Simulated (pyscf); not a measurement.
# Double ring closure: :HC–CH=C=CH₂ (SMILES [CH]C=C=C) [singlet] → C₄H₄ (SMILES C1=C2CC12)

Gas phase, singlet surface, charge 0. Bonds broken: none. Bonds formed: C1–C3, C1–C4. PySCF, gas phase, ωB97X-D3(BJ)/def2-SVP geometries. Correlated levels are frozen-core, on RHF or UHF. ΔMP2 is the change of the MP2 total energy from the triple- to the quadruple-zeta basis.

Transition state (Å):

```xyz
8

C      1.0517     0.2282     0.8374
C     -0.0173     0.8455     1.3944
C     -0.8035     0.0473     0.5924
C     -0.5679    -1.2419     0.2558
H     -1.0555    -1.7496    -0.5854
H      1.4866     0.3678    -0.1540
H     -0.2416     1.4855     2.2488
H      0.1165    -1.8386     0.8841
```

One imaginary mode, 454i cm⁻¹; descent along it reached the two sides named.

```csv
bond,change,reactant side (Å),saddle,product side
C1–C3,forms,2.355,1.880,1.776
C1–C4,forms,3.5,2.263,1.470
```

Electronic energies relative to the reactant's lowest minimum found (kcal/mol):

```tsv
level	barrier	reaction energy	reverse barrier
ωB97X-D3(BJ)/def2-TZVP	16.6	-25.3	41.9
PBE/def2-TZVP	5.8	-27.4	33.2
r²SCAN/def2-TZVP	8.3	-26.8	35.1
B3LYP-D3(BJ)/def2-TZVP	14.4	-19.0	33.5
PBE0-D3(BJ)/def2-TZVP	10.6	-28.4	39.0
M06-2X/def2-TZVP	13.3	-27.7	41.0
ωB97M-D3(BJ)/def2-TZVP	15.9	-23.1	39.0
HF/def2-TZVP	35.2	-11.9	47.1
MP2/def2-QZVPP	5.8	-33.1	38.9
CCSD/def2-TZVPP	16.1	-24.3	40.4
CCSD(T)/def2-TZVPP	10.4	-26.4	36.8
CCSD(T)/def2-TZVPP + ΔMP2(QZVPP)	9.9	-26.8	36.7
```

With CCSD(T)/def2-TZVPP + ΔMP2(QZVPP) energies and thermal terms (ideal gas, 1 atm, RRHO with modes under 100 cm⁻¹ raised to 100, one conformer, R ln 2 for rigid chiral ones), in kcal/mol:

```
T (K)  ΔH‡   ΔG‡     ΔH     ΔG
-----  ---  ----  -----  -----
298    9.5  10.2  -24.7  -23.4
600    8.9  11.1  -25.5  -21.6
900    8.3  12.4  -25.9  -19.6
1200   7.7  13.9  -26.1  -17.5
```

:HC–CH=C=CH₂ [singlet] lies 66.6 kcal/mol over its isomer HC≡C–CH=CH₂, and others may lie lower still (electronic energy, ωB97M-D3(BJ)). cyclic C₄H₄ (SMILES C1=C2CC12) lies 43.5 kcal/mol over its isomer HC≡C–CH=CH₂, and others may lie lower still (electronic energy, ωB97M-D3(BJ)). This is the saddle that the search found; another between the same sides may lie lower. A restricted singlet here is unstable towards spin polarisation, as is usual where a triplet lies low; its energy is less safe. The CCSD(T) − MP2 part came from the unnamed code, without density fitting, on the same reference.
